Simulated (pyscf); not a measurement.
F–Sn:–F [singlet] + H₂S → F–SnH(F)–SH, an insertion (singlet surface; H–S broken, S–Sn, H–Sn formed). Optimised with ωB97X-D3(BJ)/def2-SVP in PySCF. MP2 and CC: frozen core, UHF for open shells. ΔMP2 is the change of the MP2 total energy from the triple- to the quadruple-zeta basis. Energies in eV from the separated reactants.

Small-basis levels: PySCF, no dispersion term, spherical d functions. AM1 to PM7: differences of heats of formation from MOPAC. Cost: rough CPU time at the saddle relative to B3LYP/6-31G*+LANL2DZ, from one job on a shared machine.

```tsv
level	barrier	reaction energy	cost
HF/6-31G*+LANL2DZ	2.91	-0.11	0.1
MP2/6-31G*+LANL2DZ	2.18	-0.27	0.2
SVWN5/6-31G*+LANL2DZ	1.11	-0.53	1.0
BP86/6-31G*+LANL2DZ	1.49	-0.26	1
PBE/6-31G*+LANL2DZ	1.42	-0.31	2
B3LYP/LANL2DZ	1.88	-0.06	0.8
B3LYP/6-31G*+LANL2DZ	1.80	-0.28	1
M06-2X/6-31G*+LANL2DZ	1.80	-0.53	2
B3LYP/6-311+G**+LANL2DZ	1.98	-0.01	2
PBE/def2-SVP	1.54	+0.07	3
B3LYP/def2-SVP	1.97	+0.20	2
PM6	1.31	-0.53	–
CCSD(T)/def2-TZVPP + ΔMP2(QZVPP)	1.94	-0.07	–
```

Against the last row the barrier runs from -0.83 (SVWN5/6-31G*+LANL2DZ) to +0.97 eV (HF/6-31G*+LANL2DZ). CCSD(T)/def2-TZVPP + ΔMP2(QZVPP) has limits of its own. On the reactant side the descent ends in an adduct with a S–Sn contact, 0.59 eV under the separated species and 2.51 eV under the saddle at ωB97X-D3(BJ)/def2-TZVP. What is counted as formed (S–Sn) is already present as a longer contact in the reactant adduct; forming that adduct is a step of its own. This is the saddle that the search found; another between the same sides may lie lower. The CCSD(T) − MP2 part came from the unnamed code, without density fitting, on the same reference. The frozen core leaves the outer d or s,p core shells of the metals and heavy elements correlated in the MP2 and CC values, and def2-TZVPP describes them poorly, which can shift differences by a few kcal/mol. Elements past Kr carry the def2 core potentials, without spin-orbit coupling.
